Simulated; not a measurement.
C7H8 can be A, `C1[C@H]2[C@@H]3[C@H]2[C@@H]2[C@H]1[C@H]32`, or B, `C1=CC2(C=C1)CC2`.

Computed with an electronic-structure code on PBE0-D4/def2-TZVP structures; ΔE is electronic, products minus reactants. CCSD(T)/CBS adds triple-zeta CCSD(T) − MP2 to the extrapolated MP2 energy (def2 sets, frozen cores). DFT in def2-TZVPP.

A:

Z-matrix (Å, degrees):
```
C
C 1 1.506
C 1 1.506 2 98.8
H 1 1.094 2 112.3 3 -118.5
H 1 1.094 2 112.3 3 118.5
C 2 1.507 1 110.6 3 32.3
C 2 1.507 1 110.6 3 -32.3
H 2 1.083 1 122.1 3 180.0
C 3 1.507 1 110.6 2 -32.3
C 3 1.507 1 110.6 2 32.3
H 3 1.083 1 122.1 2 180.0
H 6 1.080 2 124.6 1 137.7
H 7 1.080 2 124.6 1 -137.7
H 9 1.081 3 124.6 1 -137.7
H 10 1.080 3 124.6 1 137.7
```

B:

Z-matrix (Å, degrees):
```
C
C 1 1.522
C 1 1.469 2 122.0
C 1 1.469 2 122.0 3 139.4
C 1 1.522 2 58.0 3 -110.3
H 2 1.082 1 116.3 3 -139.8
H 2 1.082 1 116.3 3 0.4
C 3 1.347 1 108.3 2 145.1
H 3 1.082 1 124.3 2 -34.9
C 4 1.346 1 108.3 2 -145.1
H 4 1.082 1 124.3 2 34.9
H 5 1.082 1 116.3 2 -109.9
H 5 1.082 1 116.3 2 109.9
H 8 1.082 3 126.1 1 180.0
H 10 1.082 4 126.1 1 180.0
```

**Question.** Which isomer does CCSD(T)/CBS put lower? Give the gap. (Estimate.)

**Answer.** Computed: B, by 25.3 kcal/mol.

**Question.** Give E(B) − E(A) in kcal/mol with PBE0-D4, HF/def2-TZVPP, B2PLYP, CCSD(T)/def2-SVP, CCSD/def2-TZVPP, PBE-D4, LDA (SPW92). (An estimate is asked.)

**Answer.** Computed: PBE0-D4 -20.5, HF/def2-TZVPP -31.4, B2PLYP -29.9, CCSD(T)/def2-SVP -24.4, CCSD/def2-TZVPP -24.3, PBE-D4 -24.3, LDA (SPW92) -16.8. None reverses the order clearly.

**Question.** Does the order hold for the free energy at 298.15 K (harmonic terms from PBE0-D4)? (Best estimate.)

**Answer.** Computed: Yes: G(B) − G(A) = -27.2 kcal/mol.

Largest T1 diagnostic: 0.010.

From BLYP to BHLYP (50 % exact exchange), in def2-TZVPP and without D4, E(B) − E(A) moves by +7.6 kcal/mol. In def2-TZVPP, CCSD(T) changes the Hartree–Fock value by +6.1 kcal/mol (the triples alone add −1.0 kcal/mol) and MP2 changes it by +8.5 kcal/mol.

Wall times of runs on species here (15 atoms): CCSD(T)/def2-SVP single point (2 runs), 1.9 to 6.5 s each; PBE0-D4/def2-TZVPP single point (2 runs), 2.5 to 8 s each; PBE-D4/def2-TZVPP single point (2 runs), 3.1 to 8 s each; CCSD(T)/def2-TZVPP single point (2 runs), 7.5 to 10 s each; PBE0-D4/def2-TZVP relaxation (2 runs), 14 to 16 s each; PBE0-D4/def2-TZVP vibrational analysis (2 runs), 3.4 to 3.8 min each. They ran on one NVIDIA H100 GPU, with 2 threads of AMD EPYC 7R13. The hosts and some GPUs were shared with other jobs. The program was a development build.
